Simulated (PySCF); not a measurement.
# C5H11N: NMR shifts at several levels of theory

The runs use PySCF 2.14.0, with density-fitted response routines of our own; the level of theory stands in each step. All values are computed, except where a source is named. Atoms count from 0, in the outputs and in this text.

## (1) The molecule as given

17 atoms, charge 0, multiplicity 1; geometry from: MMFF94s.

Bonds of the start (Å): N0–C1 1.45, C1–C2 1.52, C2–C3 1.53, C3–C4 1.53, C4–C5 1.53, C5–C1 1.52, N0–H6 1.02, N0–H7 1.02, C1–H8 1.10, C2–H9 1.09, C2–H10 1.10, C3–H11 1.10, C3–H12 1.09, C4–H13 1.10, C4–H14 1.09, C5–H15 1.10, C5–H16 1.09.

## (2) Relaxing the molecule at PBE0-D3(BJ)/def2-SVP

Job settings and geometry (Å):

```
{"job": {"xc": "PBE0", "basis": "def2-SVP", "d3": "d3bj", "grid": 1, "kind": "geom"}, "charge": 0, "multiplicity": 1}
N      2.166228     0.088050     0.634310
C      0.717292     0.193687     0.612273
C      0.026946    -1.156980     0.459093
C     -1.391944    -0.790013     0.032224
C     -1.289297     0.579444    -0.644874
C      0.185682     0.968229    -0.589009
H      2.495288    -0.370841    -0.214399
H      2.576152     1.021322     0.624279
H      0.381088     0.673984     1.539710
H      0.040653    -1.744583     1.382491
H      0.501317    -1.757324    -0.327903
H     -2.048493    -0.722378     0.907378
H     -1.814473    -1.545411    -0.637941
H     -1.897731     1.309488    -0.098668
H     -1.655377     0.552594    -1.676161
H      0.682796     0.651416    -1.514872
H      0.323873     2.049315    -0.487931
```

On the command line:

```
$ OMP_NUM_THREADS=1 python probes_run.py task.json out
```

The driver reads the jobs from task.json and runs them one after another.

Q: Estimate the wall time and peak memory of this first job on 1 thread of AMD EPYC 9R45, shared host.

About 25 s, with a peak of 0.56 GiB.
